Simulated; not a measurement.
in.yaml

```yaml
crystal:
  periodic: [false, false, false]
  atoms:
    - {symbol: W, position_ang: [0.000000, 0.000000, 0.000000]}
    - {symbol: Cl, position_ang: [0.000000, 0.000000, 2.243923]}
basis:
  gaussian: {orbitals: def2-TZVPP}
total_charge: 1
magnetization: {spin_polarized: true, initial_magnetization: 2}
hamiltonian: {xc: {name: B3LYP}}
```

```sh
$ dft run in.yaml --threads 2 --pin off --events-out ev --progress --plain --max-ram 24576MiB --backend cuda --devices 0, --max-vram 18GiB
```

Log:

```
693 factors; their error is unknown
mean field evaluation 1: about -14331.3368 eV, gradient 3.4e1 eV
mean field evaluation 2: about -14174.7743 eV, gradient 1.4e2 eV
mean field evaluation 4: about -14336.9869 eV, gradient 8.0e0 eV
mean field evaluation 8: about -14337.2760 eV, gradient 2.1e-1 eV
mean field evaluation 16: about -14338.8657 eV, gradient 5.5e-1 eV
mean field evaluation 32: about -14338.9904 eV, gradient 3.9e-6 eV
mean field evaluation 64: about -14338.8973 eV, gradient 1.7e-4 eV
mean field evaluation 96: about -14338.9186 eV, gradient 2.6e0 eV
mean field evaluation 128: about -14338.9904 eV, gradient 2.6e-6 eV
mean field -14338.99043377 eV, -526.9481791242 hartree, gradient 2.6e-6 eV, S^2 2.942607; 13 other end points of the search recorded, 0 dependent functions left out
reference -14338.99062651 eV, -526.9481862073 hartree; 16, 14 occupied and 82, 84 virtual orbitals, 693 factors
Total energy: -14338.99062651 eV, -526.9481862073 hartree
```

Ran on 2 threads of AMD EPYC 7R13 with a shared H100 80 GB, shared host: 11 s wall, 0.78 GiB peak host memory.
